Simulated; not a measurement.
The input, for the program:

```yaml
crystal:
  periodic: [false, false, false]
  atoms:
    - {symbol: Ga, position_ang: [0.000000, 0.000000, 0.000000]}
    - {symbol: As, position_ang: [0.000000, 0.000000, 2.222300]}
basis:
  gaussian: {orbitals: aug-cc-pVTZ}
correlation: {method: fic_mrcisd_q, electrons: outside_noble_gas, active_space: {window: {electrons: 8, orbitals: 8}, shells: [{species: As, l: s, shell: 4}, {species: As, l: p, shell: 4}, {species: Ga, l: s, shell: 4}, {species: Ga, l: p, shell: 4}]}}
```

```sh
$ dft run in.yaml --threads 2 --pin off --events-out ev --progress --plain --max-ram 16896MiB --backend cuda --devices 0, --max-vram 18GiB
```

Log:

```
1281 factors; integrals over basis functions are off by at most 1.2e-7 eV
mean field evaluation 1: about -113128.2103 eV, gradient 1.8e1 eV
mean field evaluation 2: about -113128.2759 eV, gradient 1.8e1 eV
mean field evaluation 4: about -113129.8308 eV, gradient 1.3e0 eV
mean field evaluation 8: about -113129.8444 eV, gradient 5.8e-4 eV
mean field evaluation 16: about -113129.8444 eV, gradient 3.5e-4 eV
mean field evaluation 32: about -113129.9782 eV, gradient 2.6e0 eV
mean field evaluation 64: about -113128.0400 eV, gradient 1.8e1 eV
mean field evaluation 96: about -113129.9416 eV, gradient 1.2e0 eV
mean field evaluation 128: about -113130.0152 eV, gradient 9.6e-2 eV
mean field evaluation 160: about -113129.7555 eV, gradient 1.3e0 eV
mean field -113130.01558099 eV, -4157.4513903227 hartree, gradient 9.7e-6 eV, S^2 0.000000; 11 other end points of the search recorded, 0 dependent functions left out; unrestricted orbitals would lower it
reference -113130.01558099 eV, -4157.4513903227 hartree; 32, 32 occupied and 86, 86 virtual orbitals, 1281 factors
state -113132.45197357 eV, -4157.5409260985 hartree
contracted CI cycle   1: correlation 0.00000000 eV, 0.0000000000 hartree, residual 1.35e1 eV
contracted CI cycle   2: correlation -3.23745321 eV, -0.1189742110 hartree, residual 2.70e0 eV
contracted CI cycle   3: correlation -3.37280252 eV, -0.1239482065 hartree, residual 6.21e-1 eV
contracted CI cycle   4: correlation -3.38025088 eV, -0.1242219285 hartree, residual 1.58e-1 eV
contracted CI cycle   5: correlation -3.38074818 eV, -0.1242402042 hartree, residual 4.39e-2 eV
contracted CI cycle   6: correlation -3.38078491 eV, -0.1242415538 hartree, residual 1.20e-2 eV
contracted CI cycle   7: correlation -3.38078759 eV, -0.1242416523 hartree, residual 3.20e-3 eV
contracted CI cycle   8: correlation -3.38078778 eV, -0.1242416593 hartree, residual 8.51e-4 eV
state -113132.45197357 eV, -4157.5409260985 hartree; corrected -113136.10646254 eV, -4157.6752260912 hartree
Total energy: -113136.10646254 eV, -4157.6752260912 hartree
Checks for a lower state left out: starts, orbital_swaps
```

Natural occupations: 1.9883 1.9446 1.9303 1.0098 0.9927 0.0771 0.0331 0.0242.

Ran on 2 threads of AMD EPYC 7R13 with a shared H100 80 GB, shared host: 4.4 s wall, 0.91 GiB peak host memory.
